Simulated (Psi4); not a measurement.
# SiH4O2 (SMILES O[SiH2]O) at MP2/def2-SVPD

Aim: the energy change on altering one bond length of SiH4O2 at MP2/def2-SVPD, from 2 runs. 

Program for the calculation: Psi4 1.11.

3 further runs of the same task are left out: 3 set aside as unsound or not needed.

**1. The system as given**

The species is SiH4O2 (7 atoms), meant as a singlet with charge 0. As SMILES, `O[SiH2]O`. Geometry: relaxed at PBE0-D4/def2-TZVP. This is one conformer, not always the lowest.

Bond lengths: O1–Si2 1.642 Å, Si2–O3 1.642 Å, O1–H4 0.958 Å, Si2–H5 1.481 Å, Si2–H6 1.481 Å, O3–H7 0.958 Å. Angles: O1–Si2–O3 113.5°, O1–Si2–H5 111.5°, O1–Si2–H6 103.9°, O3–Si2–H5 103.9°, O3–Si2–H6 111.5°, Si2–O1–H4 117.7°, Si2–O3–H7 117.7°, H5–Si2–H6 112.9°.

**2. The energy at MP2/def2-SVPD**

File h4o2si.inp:

```
memory 2200 mb

molecule {
  0 1
  O     -1.385150    -0.243860    -0.354380
  Si     0.051410     0.422210     0.079240
  O      1.274030    -0.668570     0.183160
  H     -1.456660    -0.615580    -1.234790
  H      0.526670     1.393040    -0.933360
  H     -0.229300     1.048860     1.391580
  H      1.219010    -1.336090     0.868560
  symmetry c1
  no_reorient
  no_com
}

set globals {
  basis           def2-SVPD
  puream          true
  e_convergence   1e-09
  d_convergence   1e-08
  scf_type        pk
  num_frozen_docc 7
  mp2_type        conv
}

energy_value, wavefunction = energy("mp2", return_wfn=True)
```

The run is started by

```sh
$ psi4 h4o2si.inp h4o2si.out -n 1
```

h4o2si.out (excerpt; [...] marks lines left out):

```text
[...]
  Running in c1 symmetry.
[...]
  Nuclear repulsion =  120.473951977127712
[...]
  Multiplicity = 1
[...]
  Nalpha       = 17
  Nbeta        = 17
[...]
    Number of basis functions: 102
[...]
   @RHF iter   1:  -440.73941256775333   -6.86793e-01   5.72043e-03 ADIIS/DIIS
[...]
   @RHF iter  10:  -440.88123102793878   -1.43245e-11   8.71411e-09 DIIS
[...]
    Orbital Energies [Eh]
    ---------------------
    Doubly Occupied:
       1A    -68.808630     2A    -20.566778     3A    -20.566772
       4A     -6.167146     5A     -4.279482     6A     -4.278563
       7A     -4.277805     8A     -1.345177     9A     -1.322833
      10A     -0.779385    11A     -0.720588    12A     -0.606192
      13A     -0.585596    14A     -0.585077    15A     -0.511034
      16A     -0.510977    17A     -0.462110
[...]
  @RHF Final Energy:  -440.88123102793878
   => Energetics <=
    Nuclear Repulsion Energy =            120.4739519771277116
    One-Electron Energy =                -849.9620774326649553
    Two-Electron Energy =                 288.6068944275984336
    Total Energy =                       -440.8812310279387816
[...]
 Multipole Moments:
 ------------------------------------------------------------------------------------
     Multipole            Electronic (a.u.)      Nuclear  (a.u.)        Total (a.u.)
 ------------------------------------------------------------------------------------
 L = 1.  Multiply by 2.5417464519 to convert [e a0] to [Debye]
 Dipole X            :          0.1657505           -0.2069250           -0.0411746
 Dipole Y            :          1.3593790           -1.6974843           -0.3381053
 Dipole Z            :          0.2548464           -0.3182488           -0.0634023
 Magnitude           :                                                    0.3464540
[...]
	SCS-MP2 Total Energy (a.u.)        :  -441.37583415027575
	SOS-MP2 Total Energy (a.u.)        :  -441.33420812320639
	SCSN-MP2 Total Energy (a.u.)       :  -441.10101645086473
[...]
	SOS-PI-MP2 Total Energy (a.u.)     :  -441.40970430575101
[...]
	MP2 Total Energy (a.u.)            :  -441.38359002186974
[...]
```

Run time: 9 s. Hardware: 1 thread of AMD EPYC 7R43 (Zen 3), shared host; peak memory 0.62 GiB.

**3. The distorted shape at the same level**

File h4o2si.xyz:

```xyz
7
H4O2Si
O     -3.109044    -1.043154    -0.874731
Si     0.051410     0.422210     0.079240
O      1.274030    -0.668570     0.183160
H     -3.180554    -1.414874    -1.755141
H      0.526670     1.393040    -0.933360
H     -0.229300     1.048860     1.391580
H      1.219010    -1.336090     0.868560
```

File job.py:

```python
import psi4

psi4.set_memory('2200 MB')
psi4.set_num_threads(1)
psi4.set_output_file('h4o2si.out', False)

with open('h4o2si.xyz') as f:
    atoms = ''.join(f.readlines()[2:])
molecule = psi4.geometry('0 1\n' + atoms + 'symmetry c1')

options = {'reference': 'rhf', 'puream': True, 'e_convergence': 1e-09, 'd_convergence': 1e-08, 'scf_type': 'pk', 'num_frozen_docc': 7, 'mp2_type': 'conv'}
psi4.set_options(options)

result = psi4.energy('mp2/def2-SVPD')
print(f'mp2/def2-SVPD energy: {result:.10f} Eh')
```

The run is started by

```sh
$ python job.py
```

h4o2si.out (excerpt; [...] marks lines left out):

```text
[...]
  Running in c1 symmetry.
[...]
  Nuclear repulsion =   91.885847298437767
[...]
  Multiplicity = 1
[...]
  Nalpha       = 17
  Nbeta        = 17
[...]
    Number of basis functions: 102
[...]
   @RHF iter   1:  -440.33105853968220   -1.00480e+00   7.45747e-03 DIIS/ADIIS
[...]
   @RHF iter  17:  -440.61685714168476   -3.46745e-12   3.84472e-09 DIIS
[...]
    Orbital Energies [Eh]
    ---------------------
    Doubly Occupied:
       1A    -68.936924     2A    -20.658525     3A    -20.449062
       4A     -6.293144     5A     -4.404235     6A     -4.402894
       7A     -4.401778     8A     -1.417589     9A     -1.126464
      10A     -0.845324    11A     -0.719781    12A     -0.642358
      13A     -0.619809    14A     -0.562339    15A     -0.496365
      16A     -0.362006    17A     -0.302292
[...]
  @RHF Final Energy:  -440.61685714168476
   => Energetics <=
    Nuclear Repulsion Energy =             91.8858472984377670
    One-Electron Energy =                -791.7236287170073865
    Two-Electron Energy =                 259.2209242768848867
    Total Energy =                       -440.6168571416847612
[...]
 Multipole Moments:
 ------------------------------------------------------------------------------------
     Multipole            Electronic (a.u.)      Nuclear  (a.u.)        Total (a.u.)
 ------------------------------------------------------------------------------------
 L = 1.  Multiply by 2.5417464519 to convert [e a0] to [Debye]
 Dipole X            :          3.0003911            0.1804876            3.1808787
 Dipole Y            :          0.5123029            0.6493977            1.1617007
 Dipole Z            :          0.9582994            0.1449224            1.1032219
 Magnitude           :                                                    3.5615497
[...]
	SCS-MP2 Total Energy (a.u.)        :  -441.16204233991897
	SOS-MP2 Total Energy (a.u.)        :  -441.11729855857692
	SCSN-MP2 Total Energy (a.u.)       :  -440.85310430717090
[...]
	SOS-PI-MP2 Total Energy (a.u.)     :  -441.20070546139232
[...]
	MP2 Total Energy (a.u.)            :  -441.16812299978778
[...]
```

The script printed:

```text
mp2/def2-SVPD energy: -441.1681229998 Eh
```

Wall time 9 s (1 thread of AMD EPYC 7R43 (Zen 3), shared host); peak memory 0.62 GiB.

**4. Outcome**

Level: MP2/def2-SVPD, 7 core orbitals frozen.

| quantity | value |
| --- | --- |
| first shape: total energy | -441.38359 Eh |
| first shape: HOMO energy (Hartree–Fock orbitals) | -12.57 eV |
| first shape: LUMO energy (Hartree–Fock orbitals) | 2.07 eV |
| first shape: HOMO–LUMO gap (Hartree–Fock orbitals) | 14.64 eV |
| first shape: correlation energy (7 core orbitals frozen) | -502.4 mEh |
| distorted shape: total energy | -441.16812 Eh |
| distorted shape: HOMO energy (Hartree–Fock orbitals) | -8.23 eV |
| distorted shape: LUMO energy (Hartree–Fock orbitals) | -1.70 eV |
| distorted shape: HOMO–LUMO gap (Hartree–Fock orbitals) | 6.52 eV |
| distorted shape: correlation energy (7 core orbitals frozen) | -551.3 mEh |
| energy change with the O1–Si2 bond stretched from 1.642 to 3.612 Å | 5.863 eV |

In words: One bond (distorted shape) is far stretched, which a spin-restricted single reference describes badly; perturbation theory on it can break down and give far too much correlation. With the O1–Si2 bond stretched from 1.642 to 3.612 Å the energy rises by 5.86 eV (135 kcal/mol). The first shape isn't relaxed at this level, so the change isn't measured from a minimum. A restricted reference can't describe the breaking bond well at this length.
